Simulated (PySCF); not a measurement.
# C₄H₉N: NMR shifts, electronic excitations and K edges in gas and solvents, part 2 of 2

PySCF 2.14.0. Atoms count from 0. Earlier steps stand in the parts before.

### 6 Excited states and response: CAM-B3LYP/def2-SVPD in acetone

The job: settings as JSON, then the geometry in Å.

```
{"job": {"kind": "uv", "xc": "CAM-B3LYP", "basis": "def2-SVPD", "solvent": "acetone", "nstates": 6, "ntriplets": 0}, "charge": 0, "multiplicity": 1}
C      1.889672     0.726502     0.094623
N      0.901297    -0.300039     0.320766
C     -0.305249    -0.122580    -0.415688
C     -1.376230     0.726569     0.204579
C     -1.548673    -0.761542     0.119826
H      1.492982     1.700263     0.423841
H      2.201204     0.843542    -0.966121
H      2.791622     0.520595     0.690912
H      1.290437    -1.221989     0.139514
H     -0.225251    -0.057610    -1.515490
H     -1.979860     1.364736    -0.445658
H     -1.149392     1.147159     1.187482
H     -1.440022    -1.330735     1.046275
H     -2.272494    -1.168245    -0.590907
```

Method: TDDFT CAM-B3LYP/def2-SVPD, vertical, IEF-PCM acetone (non-equilibrium linear response), core orbitals frozen in the response.

The program printed:

```text
coarse grid: 10992 points
cycle   1  E = -212.2331061345  dE =  6.590e-01  |g| = 2.840e-01  |ddm| = 5.045e+00
cycle   2  E = -212.2435840675  dE = -1.048e-02  |g| = 2.345e-01  |ddm| = 1.487e+00
cycle   3  E = -212.2557450412  dE = -1.216e-02  |g| = 3.707e-02  |ddm| = 5.270e-01
cycle   4  E = -212.2560215027  dE = -2.765e-04  |g| = 1.561e-02  |ddm| = 1.633e-01
cycle   5  E = -212.2560748648  dE = -5.336e-05  |g| = 3.592e-03  |ddm| = 3.038e-02
cycle   6  E = -212.2560785180  dE = -3.653e-06  |g| = 5.317e-04  |ddm| = 2.555e-02
final grid: 104176 points
cycle   7  E = -212.2946903253  dE = -3.034e-05  |g| = 3.028e-03  |ddm| = 6.985e-02
cycle   8  E = -212.2946910106  dE = -6.853e-07  |g| = 2.750e-03  |ddm| = 1.326e-02
cycle   9  E = -212.2946928670  dE = -1.856e-06  |g| = 1.980e-04  |ddm| = 4.885e-03
cycle  10  E = -212.2946928734  dE = -6.338e-09  |g| = 1.649e-04  |ddm| = 1.079e-03
cycle  11  E = -212.2946928792  dE = -5.876e-09  |g| = 1.520e-05  |ddm| = 2.699e-04
cycle  12  E = -212.2946928793  dE = -8.566e-11  |g| = 6.322e-06  |ddm| = 1.051e-04
converged SCF energy = -212.2946928793

Static polarisability (au): isotropic 74.813, principal 70.720 73.319 80.400

Singlet excitations
state   eV       nm        f      main configurations
  1   6.4619    191.9   0.00442   H->L 0.77, H->L+2 0.12
  2   7.0812    175.1   0.01195   H->L+1 0.61, H->L+2 0.18, H->L 0.11
  3   7.3187    169.4   0.10315   H->L+3 0.81, H->L+2 0.11
  4   7.4663    166.1   0.03490   H->L+2 0.46, H->L+1 0.29
  5   8.1695    151.8   0.03570   H->L+4 0.66
  6   8.2074    151.1   0.00584   H-1->L 0.59, H-1->L+1 0.19, H-1->L+3 0.12
```

Run time: 46 s. Hardware: 1 thread, shared host.

This run: HOMO -7.92 eV, LUMO 1.71 eV; lowest singlet 6.46 eV.

### 7 TDDFT and polarisability: CAM-B3LYP/def2-SVPD in chloroform

Same as in step 6 but for these lines:

```diff
@@ -1,2 +1,2 @@
-{"job": {"kind": "uv", "xc": "CAM-B3LYP", "basis": "def2-SVPD", "solvent": "acetone", "nstates": 6, "ntriplets": 0}, "charge": 0, "multiplicity": 1}
+{"job": {"kind": "uv", "xc": "CAM-B3LYP", "basis": "def2-SVPD", "solvent": "chloroform", "nstates": 6, "ntriplets": 0}, "charge": 0, "multiplicity": 1}
 C      1.889672     0.726502     0.094623
```

With the program's defaults for keys left out, this is: TDDFT CAM-B3LYP/def2-SVPD, vertical, IEF-PCM chloroform (non-equilibrium linear response), core orbitals frozen in the response.

The program printed:

```text
coarse grid: 10992 points
cycle   1  E = -212.2314573568  dE =  6.606e-01  |g| = 2.872e-01  |ddm| = 5.046e+00
cycle   2  E = -212.2417561341  dE = -1.030e-02  |g| = 2.401e-01  |ddm| = 1.442e+00
cycle   3  E = -212.2545359479  dE = -1.278e-02  |g| = 3.728e-02  |ddm| = 5.332e-01
cycle   4  E = -212.2548093995  dE = -2.735e-04  |g| = 1.583e-02  |ddm| = 1.441e-01
cycle   5  E = -212.2548638472  dE = -5.445e-05  |g| = 3.636e-03  |ddm| = 2.795e-02
cycle   6  E = -212.2548673806  dE = -3.533e-06  |g| = 5.118e-04  |ddm| = 2.108e-02
final grid: 104176 points
cycle   7  E = -212.2934903970  dE = -3.026e-05  |g| = 3.050e-03  |ddm| = 6.964e-02
cycle   8  E = -212.2934910463  dE = -6.494e-07  |g| = 2.799e-03  |ddm| = 1.321e-02
cycle   9  E = -212.2934929669  dE = -1.921e-06  |g| = 2.046e-04  |ddm| = 4.793e-03
cycle  10  E = -212.2934929734  dE = -6.513e-09  |g| = 1.681e-04  |ddm| = 1.064e-03
cycle  11  E = -212.2934929795  dE = -6.109e-09  |g| = 1.549e-05  |ddm| = 2.648e-04
cycle  12  E = -212.2934929796  dE = -8.379e-11  |g| = 6.280e-06  |ddm| = 9.983e-05
converged SCF energy = -212.2934929796

Static polarisability (au): isotropic 69.581, principal 64.550 67.732 76.461

Singlet excitations
state   eV       nm        f      main configurations
  1   6.3897    194.0   0.00568   H->L 0.78, H->L+2 0.11
  2   7.0371    176.2   0.01424   H->L+1 0.65, H->L+2 0.14, H->L 0.11
  3   7.2800    170.3   0.09658   H->L+3 0.88
  4   7.4354    166.7   0.04383   H->L+2 0.59, H->L+1 0.23
  5   8.1219    152.7   0.03669   H->L+4 0.69
  6   8.1652    151.8   0.00419   H-1->L 0.63, H-1->L+1 0.19, H-1->L+3 0.11
```

Wall time 44 s (1 thread, shared host).

In short: HOMO -7.90 eV, LUMO 1.69 eV; lowest singlet 6.39 eV.

### 8 Core excitations: BHandHLYP/aug-pcX-1+pcseg-1

Same as in step 7 but for these lines:

```diff
@@ -1,2 +1,2 @@
-{"job": {"kind": "uv", "xc": "CAM-B3LYP", "basis": "def2-SVPD", "solvent": "chloroform", "nstates": 6, "ntriplets": 0}, "charge": 0, "multiplicity": 1}
+{"job": {"kind": "xas", "xc": "BHandHLYP", "basis": {"default": "aug-pcX-1", "H": "pcseg-1"}}, "charge": 0, "multiplicity": 1}
 C      1.889672     0.726502     0.094623
```

Method: core-valence-separated TDA BHandHLYP/aug-pcX-1 H:pcseg-1, K edges, non-relativistic, gas phase.

The program printed:

```text
coarse grid: 10992 points
cycle   1  E = -212.3226699866  dE =  7.091e-01  |g| = 3.075e-01  |ddm| = 3.798e+00
cycle   2  E = -212.3386104479  dE = -1.594e-02  |g| = 2.098e-01  |ddm| = 6.629e-01
cycle   3  E = -212.3480279803  dE = -9.418e-03  |g| = 5.340e-02  |ddm| = 2.893e-01
cycle   4  E = -212.3486100294  dE = -5.820e-04  |g| = 1.368e-02  |ddm| = 5.981e-02
cycle   5  E = -212.3486464462  dE = -3.642e-05  |g| = 4.366e-03  |ddm| = 1.822e-02
cycle   6  E = -212.3486505584  dE = -4.112e-06  |g| = 5.746e-04  |ddm| = 5.826e-03
final grid: 104176 points
cycle   7  E = -212.3847449336  dE = -6.015e-05  |g| = 2.988e-03  |ddm| = 4.337e-02
cycle   8  E = -212.3847454541  dE = -5.204e-07  |g| = 2.469e-03  |ddm| = 8.909e-03
cycle   9  E = -212.3847468873  dE = -1.433e-06  |g| = 2.507e-04  |ddm| = 2.993e-03
cycle  10  E = -212.3847468996  dE = -1.230e-08  |g| = 1.448e-04  |ddm| = 5.197e-04
cycle  11  E = -212.3847469039  dE = -4.300e-09  |g| = 1.699e-05  |ddm| = 1.604e-04
cycle  12  E = -212.3847469040  dE = -9.902e-11  |g| = 7.915e-06  |ddm| = 4.859e-05
converged SCF energy = -212.3847469040

C K edge
   eV          f      from atoms
  285.664   0.00968   C4
  285.680   0.01353   C3
  285.936   0.01239   C0
  286.012   0.00249   C3 C4
  286.024   0.03236   C4 C3
  286.324   0.02132   C2
  286.409   0.01332   C3
  286.427   0.00741   C4
  286.611   0.02034   C0
  286.693   0.02926   C0
  286.751   0.00850   C3
  286.853   0.00657   C4
  286.880   0.02075   C3
  287.010   0.03866   C4
  287.105   0.01607   C0
  287.229   0.01119   C2
  287.346   0.00372   C4
  287.422   0.01050   C3
  287.457   0.00527   C2
  287.551   0.02433   C2

N K edge
   eV          f      from atoms
  399.564   0.01951   N1
  400.920   0.00403   N1
  401.138   0.00201   N1
  401.295   0.00668   N1
  401.653   0.00594   N1
  401.964   0.01035   N1
  402.175   0.00364   N1
  402.395   0.00210   N1
```

Wall time 39 s (1 thread, shared host).

### 9 Comparing the runs: NMR shifts

Shifts (ppm) of some atoms, chosen among heavy atoms and hydrogens apart, means over like atoms, with basis size and wall time:

| run | C0 | C2 | C3 | H9 | H8 | H11 | N1 | functions | time |
| --- | --- | --- | --- | --- | --- | --- | --- | --- | --- |
| PBE0/pcSseg-1 in acetone | 37.3 | 32.6 | 8.7 | 1.86 | 0.91 | 0.22 | 51.6 | 130 | 33 s |
| PBE0/pcSseg-1 in chloroform | 37.2 | 32.6 | 8.7 | 1.82 | 0.78 | 0.26 | 51.8 | 130 | 27 s |

The continuum's effect on the ground state:

| solvent | ε | polarisation energy (Eh) | μ (D) |
| --- | --- | --- | --- |
| chloroform | 4.71 | -0.0035 | 1.19 |
| acetone | 20.49 | -0.0049 | 1.30 |

### 10 Comparing the runs: electronic excitations

Excitations and ground-state properties, with basis size and wall time:

| run | lowest singlet (eV) | brightest (eV) | f | gap (eV) | α (Å³) | μ (D) | functions | time |
| --- | --- | --- | --- | --- | --- | --- | --- | --- |
| CAM-B3LYP/def2-SVPD | 6.23 | 7.22 | 0.058 | 9.46 | 8.44 | 0.95 | 172 | 57 s |
| CAM-B3LYP/def2-SVPD in acetone | 6.46 | 7.32 | 0.103 | 9.64 | 11.09 | 1.38 | 172 | 46 s |
| CAM-B3LYP/def2-SVPD in chloroform | 6.39 | 7.28 | 0.097 | 9.59 | 10.31 | 1.24 | 172 | 44 s |

The continuum's effect on the ground state:

| solvent | ε | polarisation energy (Eh) | μ (D) |
| --- | --- | --- | --- |
| chloroform | 4.71 | -0.0035 | 1.24 |
| acetone | 20.49 | -0.0050 | 1.38 |

### 11 Summary of results

This closing draws on all 2 parts.

```
                                                                        quantity                                                  value
                                                                     point group                                                     C1
                                            rotational constants (main isotopes)                                  12.74, 3.35, 3.00 GHz
13C shifts against TMS (PBE0/pcSseg-1, acetone, means over atoms taken as alike)                                    37.3, 32.6, 8.7 ppm
 1H shifts against TMS (PBE0/pcSseg-1, acetone, means over atoms taken as alike)                       2.41, 1.86, 0.91, 0.46, 0.22 ppm
                                 15N shifts against NH3 (PBE0/pcSseg-1, acetone)                                               51.6 ppm
                                            lowest singlet (CAM-B3LYP/def2-SVPD)                            6.23 eV (199 nm), f = 0.005
                                        brightest single state of those computed                            state 3, 7.22 eV, f = 0.058
                                                                        C K edge  first line 285.66 eV, strongest 287.01 eV (f = 0.039)
                                                                        N K edge  first line 399.56 eV, strongest 399.56 eV (f = 0.020)
                                                        range of the shift of N1                                       51.6 to 51.8 ppm
                                                     range of the lowest singlet                                        6.23 to 6.46 eV
```

C0 (methyl carbon bonded to N) lies farthest downfield among carbon, at 37.3 ppm; deshielded by the electronegative neighbour. At PBE0/pcSseg-1: Shielding is most anisotropic at C2 (span 91 ppm, paramagnetic term -94 ppm). At the C edge the strongest single line lifts a 1s electron of C4 into several orbitals, led by LUMO+20 (weight 0.19), 1.3 eV above the first line. At the N edge the strongest single line lifts a 1s electron of N1 into several orbitals, led by LUMO (weight 0.48), and it is the first line. Absolute edge energies from this method are off by several eV; spacings are better. In ppm, N1 moves most: its shift spreads over 0.1 ppm, from 51.6 (PBE0/pcSseg-1 in acetone) to 51.8 (PBE0/pcSseg-1 in chloroform). The lowest singlet runs from 6.23 eV (CAM-B3LYP/def2-SVPD) to 6.46 eV (CAM-B3LYP/def2-SVPD in acetone), while the orbital gap spans 9.46 to 9.64 eV. The lowest state need not be the same one in every run.
